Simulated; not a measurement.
Reaction (substitution at a C–C bond): `CCCCl` + `NC(O)(F)F` → `CNC(O)(F)F` + `CCCl`

Isolated molecules relaxed with PBE0-D4/def2-TZVP; ΔE leaves out vibrations. CBS: MP2 limit from def2 TZ/QZ plus the TZ coupled-cluster correction, frozen cores. Functionals use def2-TZVPP. One conformer a species, not always the lowest.

| level | ΔE (kJ/mol) |
| --- | --- |
| LDA (SPW92) | 25.9 |
| HF/CBS(def2) | 23.4 |

Task: What does CCSD(T)/CBS give? (Best estimate.)

Result: Computed: +28.0 kJ/mol. The listed levels differ from it by -2.1, -4.6 kJ/mol.

Task: What do rigid-rotor, harmonic-oscillator terms from PBE0-D4/def2-TZVP frequencies (298.15 K, 1 bar) make of the CCSD(T)/CBS value? (An estimate is asked.)

Result: the program gave: ΔZPE = +0.3 kJ/mol, ΔH = +28.2 kJ/mol, ΔS = -4 J/(mol·K), ΔG = +29.4 kJ/mol.

Largest T1 diagnostic among the species: 0.011.

Leaving LDA and LC-ωPBE aside and taking each functional with its dispersion term where it has one, the values, not all of them listed here, spread over 4.2 kJ/mol, from BLYP-D4 to B97M-V. In def2-TZVPP, CCSD(T) changes the Hartree–Fock value by +3.7 kJ/mol (the triples alone add +0.1 kJ/mol) and MP2 changes it by +6.3 kJ/mol.

CCSD(T)/CBS has its own doubt, a few kJ/mol and more with outer-core shells, so smaller differences from it don't rank the levels.

Wall times of runs on species here (8 to 11 atoms): BLYP-D4/def2-TZVPP single point (4 runs), 1.6 to 3 s each; PBE0-D4/def2-TZVPP single point (4 runs), 2 to 4.2 s each; PBE0-D4/def2-TZVP relaxation (4 runs), 12 to 37 s each; CCSD(T)/def2-TZVPP single point (4 runs), 26 s to 7.6 min each. They ran on 2 to 4 threads of Arm Neoverse V1 (where recorded). Some hosts were shared with other jobs. The program was a development build.
